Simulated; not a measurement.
LiH (rock salt, Fm-3m), DFT-r²SCAN with PAW potentials, all energies at zero smearing, with the estimated change up to a 700 eV cutoff added, with one set of potentials and settings (totals compare only within such a set). Cell of 2 atoms (1 Li, 1 H): -222.017 eV.

```tsv
element	reference phase	E (eV/atom)
Li	Fm-3m, 1 atoms in the cell	-205.1371
H	P2_12_12_1, 8 atoms in the cell	-15.9458
```

Formation energy per atom, worked out: (-222.017 − 1×(-205.1371) − 1×(-15.9458))/2 = -0.467 eV/atom (-45 kJ per mol of atoms), at 0 K, without zero-point energy or fitted corrections.

Measured, for comparison: ΔH_f (eV/atom) -0.47 [room temperature; 298 K; as given in McBride, Gordon, Reno, NASA TM-4513 (1993)] against -0.47. The calculation is for a static lattice.

The r²SCAN relaxation kept the symmetry of its start. The references are the lowest solids computed at this level, not always the standard phases (solids in place of the gases).

Potentials: the later of the program's two PAW sets.
